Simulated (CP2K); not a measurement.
# B3LYP/aug-cc-pVDZ run of P2H4 (diphosphine)

What is the energy change on altering one bond length of P2H4 (diphosphine) at B3LYP/aug-cc-pVDZ? 

The calculation is run with CP2K 2026.2.

## 1. The structure to begin with

P2H4: 6 atoms, total charge 0, spin state singlet. SMILES: `PP`. The shape is that of a PBE0-D4/def2-TZVP optimisation. This is one conformer, not always the lowest.

Bond lengths: P1–P2 2.227 Å, P1–H3 1.422 Å, P1–H4 1.422 Å, P2–H5 1.422 Å, P2–H6 1.422 Å. Angles: P1–P2–H5 93.6°, P1–P2–H6 93.6°, P2–P1–H3 93.6°, P2–P1–H4 93.6°, H5–P2–H6 92.0°, H3–P1–H4 92.0°.

## 2. The energy at B3LYP/aug-cc-pVDZ

Input file qs.inp:

```
&FORCE_EVAL
   METHOD Quickstep
   &DFT
      BASIS_SET_FILE_NAME ./aug_cc_pvdz.basis
      POTENTIAL_FILE_NAME POTENTIAL
      &QS
         METHOD GAPW
         EPS_DEFAULT 1.0E-10
      &END QS
      &MGRID
         CUTOFF 280
         REL_CUTOFF 50
         NGRIDS 4
      &END MGRID
      &POISSON
         PERIODIC NONE
         POISSON_SOLVER MULTIPOLE
      &END POISSON
      &SCF
         SCF_GUESS ATOMIC
         EPS_SCF 1.0E-07
         MAX_SCF 150
         ADDED_MOS 10
         &DIAGONALIZATION
            ALGORITHM STANDARD
         &END DIAGONALIZATION
         &MIXING
            METHOD DIRECT_P_MIXING
            ALPHA 0.4
         &END MIXING
      &END SCF
      &XC
         &XC_FUNCTIONAL
            &HYB_GGA_XC_B3LYP
            &END HYB_GGA_XC_B3LYP
         &END XC_FUNCTIONAL
         &HF
            FRACTION 0.2
            &SCREENING
               EPS_SCHWARZ 1.0E-10
            &END SCREENING
            &MEMORY
               MAX_MEMORY 1050
            &END MEMORY
         &END HF
      &END XC
      &PRINT
         &MOMENTS
            PERIODIC F
            REFERENCE COM
            MAX_MOMENT 1
         &END MOMENTS
         &MO ON
            ENERGIES T
            OCCUPATION_NUMBERS T
            NDIGITS 6
            &EACH
               QS_SCF 0
            &END EACH
            ADD_LAST NUMERIC
         &END MO
         &LOWDIN ON
         &END LOWDIN
         &HIRSHFELD OFF
         &END HIRSHFELD
      &END PRINT
   &END DFT
   &SUBSYS
      &CELL
         ABC 9.7 11.6 10.8
         PERIODIC NONE
      &END CELL
      &COORD
         P      5.217950     4.749700     5.316650
         P      4.487650     6.847600     5.477050
         H      4.355850     4.276900     6.343950
         H      4.280750     4.405600     4.304050
         H      5.355650     7.323100     4.456050
         H      5.419250     7.188100     6.495950
      &END COORD
      &KIND P
         BASIS_SET aug-cc-pVDZ
         POTENTIAL ALL
         LEBEDEV_GRID 194
         RADIAL_GRID 100
      &END KIND
      &KIND H
         BASIS_SET aug-cc-pVDZ
         POTENTIAL ALL
         LEBEDEV_GRID 194
         RADIAL_GRID 100
      &END KIND
   &END SUBSYS
&END FORCE_EVAL

&GLOBAL
   PROJECT qs
   RUN_TYPE ENERGY
   PRINT_LEVEL MEDIUM
&END GLOBAL
```

On the command line:

```
OMP_NUM_THREADS=1 cp2k.psmp -i qs.inp > qs.out 2>&1
```

The program printed:

```text
CP2K| version string:                                       CP2K version 2026.2
[...]
 GLOBAL| Method name                                                        CP2K
[...]
 GLOBAL| Run type                                                         ENERGY
[...]
 DFT| Spin restricted Kohn-Sham (RKS) calculation                            RKS
 DFT| Multiplicity                                                             1
[...]
 DFT| Charge                                                                   0
[...]
 FUNCTIONAL| HYB_GGA_XC_B3LYP:
[...]
 QS| Method:                                                                GAPW
[...]
 QS| Density cutoff [a.u.]:                                                140.0
[...]
 QS| Relative density cutoff [a.u.]:                                        25.0
[...]
                             - Atoms:                                          6
[...]
                             - Spherical basis functions:                     90
[...]
 Number of electrons:                                                         34
[...]
     1 P_Mix/Diag. 0.40E+00    7.3     0.93408658      -685.2760359485 -6.85E+02
[...]
    14 DIIS/Diag.  0.20E-07    1.6     0.00000003      -685.1389285231  5.68E-13
  *** SCF run converged in    14 steps ***
[...]
  Overlap energy of the core charge distribution:               0.00000032606270
  Self energy of the core charge distribution:               -300.85737559883847
  Core Hamiltonian energy:                                   -385.49634451635751
  Hartree energy:                                              79.62669147006312
  Exchange-correlation energy:                                 -8.86679418036660
  Hartree-Fock Exchange energy:                                -9.32297735301104
[...]
                     Mulliken Population Analysis
 #  Atom  Element  Kind  Atomic population                           Net charge
       1     P        1         15.605648                             -0.605648
       2     P        1         15.605725                             -0.605725
       3     H        2          0.697010                              0.302990
       4     H        2          0.697349                              0.302651
       5     H        2          0.697265                              0.302735
       6     H        2          0.697003                              0.302997
 # Total charge                             34.000000                  0.000000
[...]
  Dipole moment [Debye]
    X=  0.1764371E-03 Y= -0.1226631E-03 Z=  0.3153898E-02  Total=      0.0031612
 ENERGY| Total FORCE_EVAL ( QS ) energy [hartree]           -685.138928523131995
[...]
```

Run time: 29 s. Hardware: 1 thread of Arm Neoverse V2, shared host; peak memory 0.73 GiB.

## 3. The distorted shape

Input file mol.inp:

```
&FORCE_EVAL
    METHOD QS
    &DFT
        BASIS_SET_FILE_NAME ./aug_cc_pvdz.basis
        POTENTIAL_FILE_NAME POTENTIAL
        &QS
            METHOD GAPW
            EPS_DEFAULT 1.0E-10
        &END QS
        &MGRID
            CUTOFF 280
            REL_CUTOFF 50
            NGRIDS 4
        &END MGRID
        &POISSON
            PERIODIC NONE
            POISSON_SOLVER MULTIPOLE
        &END POISSON
        &SCF
            SCF_GUESS ATOMIC
            EPS_SCF 1.0E-07
            MAX_SCF 80
            ADDED_MOS 3
            &DIAGONALIZATION
                ALGORITHM STANDARD
            &END DIAGONALIZATION
            &MIXING
                METHOD DIRECT_P_MIXING
                ALPHA 0.4
            &END MIXING
        &END SCF
        &XC
            &XC_FUNCTIONAL
                &HYB_GGA_XC_B3LYP
                &END HYB_GGA_XC_B3LYP
            &END XC_FUNCTIONAL
            &HF
                FRACTION 0.2
                &SCREENING
                    EPS_SCHWARZ 1.0E-10
                &END SCREENING
                &MEMORY
                    MAX_MEMORY 1050
                &END MEMORY
            &END HF
        &END XC
        &PRINT
            &MOMENTS
                PERIODIC F
                REFERENCE COM
                MAX_MOMENT 1
            &END MOMENTS
            &MO ON
                ENERGIES T
                OCCUPATION_NUMBERS T
                NDIGITS 6
                &EACH
                    QS_SCF 0
                &END EACH
                ADD_LAST NUMERIC
            &END MO
            &LOWDIN ON
            &END LOWDIN
            &HIRSHFELD OFF
            &END HIRSHFELD
        &END PRINT
    &END DFT
    &SUBSYS
        &CELL
            ABC 9.9 11.6 10.9
            PERIODIC NONE
        &END CELL
        &COORD
            UNIT bohr
            P      0.9555854    -1.8844103     0.1314928
            P     -0.4244816     2.0800461     0.4346049
            H     -0.6735475    -2.7778728     2.0728085
            H     -1.0811123    -2.6321995    -2.0690611
            H      1.2158007     2.9786109    -1.4948055
            H      1.3359872     2.7234979     2.3600468
        &END COORD
        &TOPOLOGY
            &CENTER_COORDINATES
            &END CENTER_COORDINATES
        &END TOPOLOGY
        &KIND P
            BASIS_SET aug-cc-pVDZ
            POTENTIAL ALL
            LEBEDEV_GRID 194
            RADIAL_GRID 100
        &END KIND
        &KIND H
            BASIS_SET aug-cc-pVDZ
            POTENTIAL ALL
            LEBEDEV_GRID 194
            RADIAL_GRID 100
        &END KIND
    &END SUBSYS
&END FORCE_EVAL
&GLOBAL
    PROJECT mol
    RUN_TYPE ENERGY
    PRINT_LEVEL MEDIUM
&END GLOBAL
```

On the command line:

```
OMP_NUM_THREADS=1 cp2k.psmp -i mol.inp > mol.out 2>&1
```

The program printed:

```text
CP2K| version string:                                       CP2K version 2026.2
[...]
 GLOBAL| Method name                                                        CP2K
[...]
 GLOBAL| Run type                                                         ENERGY
[...]
 DFT| Spin restricted Kohn-Sham (RKS) calculation                            RKS
 DFT| Multiplicity                                                             1
[...]
 DFT| Charge                                                                   0
[...]
 FUNCTIONAL| HYB_GGA_XC_B3LYP:
[...]
 QS| Method:                                                                GAPW
[...]
 QS| Density cutoff [a.u.]:                                                140.0
[...]
 QS| Relative density cutoff [a.u.]:                                        25.0
[...]
                             - Atoms:                                          6
[...]
                             - Spherical basis functions:                     90
[...]
 Number of electrons:                                                         34
[...]
     1 P_Mix/Diag. 0.40E+00    7.1     0.92857127      -685.2080726908 -6.85E+02
[...]
    14 DIIS/Diag.  0.60E-07    1.9     0.00000008      -685.1283754732  3.41E-13
  *** SCF run converged in    14 steps ***
[...]
  Overlap energy of the core charge distribution:               0.00000024500467
  Self energy of the core charge distribution:               -300.85737559883847
  Core Hamiltonian energy:                                   -385.60026919674664
  Hartree energy:                                              79.72530859682746
  Exchange-correlation energy:                                 -8.83240308192961
  Hartree-Fock Exchange energy:                                -9.31208379355602
[...]
                     Mulliken Population Analysis
 #  Atom  Element  Kind  Atomic population                           Net charge
       1     P        1         15.520233                             -0.520233
       2     P        1         15.595993                             -0.595993
       3     H        2          0.669900                              0.330100
       4     H        2          0.819629                              0.180371
       5     H        2          0.697705                              0.302295
       6     H        2          0.696540                              0.303460
 # Total charge                             34.000000                  0.000000
[...]
  Dipole moment [Debye]
    X=  0.1375277E+00 Y=  0.9734161E-01 Z=  0.1892529E+00  Total=      0.2533889
 ENERGY| Total FORCE_EVAL ( QS ) energy [hartree]           -685.128375473161100
[...]
```

Wall time 32 s (1 thread of Arm Neoverse V2, shared host); peak memory 0.73 GiB.

## 4. What came out

Level: B3LYP/aug-cc-pVDZ.

| quantity | value |
| --- | --- |
| first shape: total energy | -685.13893 Eh |
| first shape: dipole moment | 0.00 D |
| first shape: HOMO energy | -6.66 eV |
| first shape: LUMO energy | -0.62 eV |
| first shape: HOMO–LUMO gap | 6.05 eV |
| distorted shape: total energy | -685.12838 Eh |
| distorted shape: dipole moment | 0.25 D |
| distorted shape: HOMO energy | -6.71 eV |
| distorted shape: LUMO energy | -0.82 eV |
| distorted shape: HOMO–LUMO gap | 5.89 eV |
| energy change with the P1–H4 bond stretched from 1.422 to 1.635 Å | 0.287 eV |

In words: With the P1–H4 bond stretched from 1.422 to 1.635 Å the energy rises by 0.29 eV (27.7 kJ/mol). The first shape isn't relaxed at this level, so the change isn't measured from a minimum.
